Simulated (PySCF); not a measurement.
**C2Cl4 (tetrachloroethylene): levels of theory compared**

Wanted: a comparison of 5 runs (HF/STO-3G, HF/def2-SVP, PBE0/6-31G*, B3LYP/6-31G*, CCSD(T)/6-31G**) of C2Cl4 (tetrachloroethylene). Input form: a Python script.

The calculation is run with PySCF 2.14.0.

### 1 Starting point

The species is C2Cl4 (6 atoms), meant as a singlet with charge 0. SMILES: `ClC(Cl)=C(Cl)Cl`. The coordinates come from a PBE0-D4/def2-TZVP relaxation.

Bond lengths: Cl1–C2 1.703 Å, C2–Cl3 1.703 Å, C2–C4 1.339 Å, C4–Cl5 1.703 Å, C4–Cl6 1.703 Å. Angles: Cl1–C2–Cl3 115.6°, Cl1–C2–C4 122.2°, Cl3–C2–C4 122.2°, C2–C4–Cl5 122.2°, C2–C4–Cl6 122.2°, Cl5–C4–Cl6 115.6°.

### 2 Energy and gradient at HF/STO-3G (run 1)

The input, input.py:

```python
from pyscf import gto

mol = gto.M(
    atom='''
Cl  -0.708730  -2.015220   0.027250
C   -0.587310  -0.316610   0.054960
Cl  -2.058230   0.523580   0.231720
C    0.587310   0.316610  -0.054970
Cl   2.058230  -0.523580  -0.231720
Cl   0.708730   2.015210  -0.027250
''',
    max_memory=1860,
    basis='sto-3g',
    verbose=4,
)

mf = mol.RHF()
mf.conv_tol = 1e-10
mf.kernel()
if not mf.converged:
    mf = mf.newton().run(mf.mo_coeff, mf.mo_occ)

e_final = mf.e_tot
print('E(%s) = %.9f' % ('HF', e_final))
grad = mf.nuc_grad_method().kernel()
dip = mf.dip_moment()
pop, q = mf.mulliken_pop()
```

Launch:

```bash
OMP_NUM_THREADS=1 python input.py
```

What it wrote:

```text
PySCF version 2.14.0

[... 56 lines left out ...]
converged SCF energy = -1893.0433921899
[... 13 lines left out ...]
Dipole moment(X, Y, Z, Debye):  0.00001,  0.00003, -0.00001
[... 53 lines left out ...]
charge of    5Cl =     -0.02982
```

Run time: 8.1 s. Hardware: 1 thread of Intel Xeon at 2.50GHz (Skylake/Cascade Lake), shared host; peak memory 0.12 GiB.

### 3 Energy and forces at HF/def2-SVP (run 2)

The input, job.py:

```python
# tetrachloroethylene
import pyscf.grad
from pyscf import gto, scf

system = gto.M(
    atom='''
Cl  -0.708730  -2.015220   0.027250
C   -0.587310  -0.316610   0.054960
Cl  -2.058230   0.523580   0.231720
C    0.587310   0.316610  -0.054970
Cl   2.058230  -0.523580  -0.231720
Cl   0.708730   2.015210  -0.027250
''',
    spin=0,
    verbose=3,
    max_memory=1860,
    basis='def2-svp',
)

mf = scf.RHF(system)
mf.conv_tol = 1e-10
mf.kernel()
if not mf.converged:
    mf = mf.newton().run(mf.mo_coeff, mf.mo_occ)

etot = mf.e_tot
print('Final energy', etot)
grad = mf.Gradients().kernel()
dip = mf.dip_moment()
pop, q = mf.mulliken_pop()
```

Launch:

```bash
OMP_NUM_THREADS=1 python job.py
```

What it wrote:

```text
converged SCF energy = -1913.02595835597
Final energy -1913.0259583559673
[... 9 lines left out ...]
Dipole moment(X, Y, Z, Debye):  0.00001,  0.00003, -0.00000
[... 107 lines left out ...]
charge of    5Cl =     -0.05919
```

Wall time 27 s (1 thread of Intel Xeon at 2.50GHz (Skylake/Cascade Lake), shared host); peak memory 0.21 GiB.

Runs 3 to 4 aren't shown in full; the table further down has their settings and results.

### 4 The energy at CCSD(T)/6-31G(d,p) (spherical functions) (run 5)

The input, mol.xyz:

```xyz
6
C2Cl4
Cl    -0.708730    -2.015220     0.027250
C     -0.587310    -0.316610     0.054960
Cl    -2.058230     0.523580     0.231720
C      0.587310     0.316610    -0.054970
Cl     2.058230    -0.523580    -0.231720
Cl     0.708730     2.015210    -0.027250
```

The input, calc.py:

```python
from pyscf import gto, scf, cc

molecule = gto.Mole()
molecule.atom = 'mol.xyz'
molecule.verbose = 4
molecule.max_memory = 1860
molecule.charge = 0
molecule.basis = '6-31g**'
molecule.build()

hf = scf.RHF(molecule)
hf.conv_tol = 1e-10
hf.kernel()
if not hf.converged:
    hf = hf.newton().run(hf.mo_coeff, hf.mo_occ)

mycc = cc.CCSD(hf, frozen=22)
mycc.kernel()
e_t = mycc.ccsd_t()
e_final = mycc.e_tot + e_t
print('Final energy', e_final)
dip = hf.dip_moment()
pop, q = hf.mulliken_pop()
```

Launch:

```bash
OMP_NUM_THREADS=1 python calc.py
```

What it wrote:

```text
PySCF version 2.14.0

[... 60 lines left out ...]
converged SCF energy = -1913.59587097463
[... 12 lines left out ...]
Init t2, MP2 energy = -1914.37133522348  E_corr(MP2) -0.775464248846627
[... 12 lines left out ...]
CCSD converged
[... 2 lines left out ...]
Final energy -1914.4489780010383
Dipole moment(X, Y, Z, Debye):  0.00001,  0.00003,  0.00000
[... 107 lines left out ...]
charge of    5Cl =      0.10081
```

Wall time 95 s (1 thread of Intel Xeon at 2.50GHz (Skylake/Cascade Lake), shared host); peak memory 0.51 GiB.

### 5 Overview of the runs

```csv
run,level,integration grid,Cartesian functions,energy (Eh),dipole moment (D) of the reference,HOMO energy (eV),LUMO energy (eV),wall time
1,HF/STO-3G,–,no,-1893.043392,0.00,-9.05,5.48,8.1 s
2,HF/def2-SVP,–,no,-1913.025958,0.00,-9.81,3.01,27 s
3,PBE0/6-31G* (spherical functions),5,no,-1916.198352,0.00,-7.28,-0.86,2 min
4,B3LYP/6-31G* (Cartesian functions),5,yes,-1916.947591,0.00,-6.99,-0.98,1.9 min
5,CCSD(T)/6-31G** (spherical functions),–,no,-1914.448978,0.00,-9.93,2.96,95 s
```

### 6 What came out

| quantity | value |
| --- | --- |
| run 5: total energy | -1914.44898 Eh |
| run 5: dipole moment (Hartree–Fock density) | 0.00 D |
| run 5: HOMO energy (Hartree–Fock orbitals) | -9.93 eV |
| run 5: LUMO energy (Hartree–Fock orbitals) | 2.96 eV |
| run 5: HOMO–LUMO gap (Hartree–Fock orbitals) | 12.90 eV |
| run 5: correlation energy (22 core orbitals frozen) | -853.1 mEh |
| run 5: (T) correction | -29.15 mEh |
| run 5: T1 diagnostic | 0.010 |

In words: Over runs 1, 2, 3, 4 the HOMO–LUMO gap runs from 6.01 eV (B3LYP/6-31G*) to 14.53 eV (HF/STO-3G). The two ends differ in method and basis. Totals of different functionals can't be ranked against each other. In run 1 the basis is minimal, so the values are rough. All runs together took 6 min, the longest 2 min.
